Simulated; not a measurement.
Reactions of `C/C=C\C`.

Computed with an electronic-structure code on PBE0-D4/def2-TZVP structures; ΔE is electronic, products minus reactants. CCSD(T)/CBS is the MP2 limit (def2-TZVPP, def2-QZVPP) plus CCSD(T) − MP2 in def2-TZVPP, frozen cores. This one scheme is used for every species, atoms too. Double bonds are as drawn, so ΔE can hold a change between cis and trans. DFT in def2-TZVPP. No spin–orbit coupling; open shells (•) take unrestricted orbitals. Spin–orbit coupling would lower the free atoms: a little for C. Each species was taken in one conformer, which may not be the lowest.

```
                               reaction  ωB97X-V (kJ/mol)
  `C/C=C\C` + `C=C` → `C=C/C=C\C` + CH₄               -32
                  `C/C=C\C` → `C=C(C)C`                -9
    `C/C=C\C` + `CC` → `C/C=C\CC` + CH₄                -7
`C/C=C\C` + `CCC` → `C/C=C\C(C)C` + CH₄               -11
 `C/C=C\C` → `C=CC` + `[CH2]` (triplet)               451
                    `C/C=C\C` → `C=CCC`                 7
                  `C/C=C\C` → `C/C=C/C`                -5
                `C/C=C\C` → 4 C• + 8 H•              4836
```

Problem. Give the CCSD(T)/CBS values in the same order. (Best estimate.)

Solution. Computed: -35, -9, -8, -14, 440, 5, -4, 4834 kJ/mol.

Largest T1 diagnostic: 0.011, for `[CH2]` (triplet).

Wall times of runs on species here: PBE0-D4/def2-TZVP vibrational analysis (12 runs), 1.7 s to 4.2 min each. They ran on 2 to 4 threads of various AMD EPYC, Arm Neoverse and Intel Xeon processors (where recorded). Some shared hosts; development build.
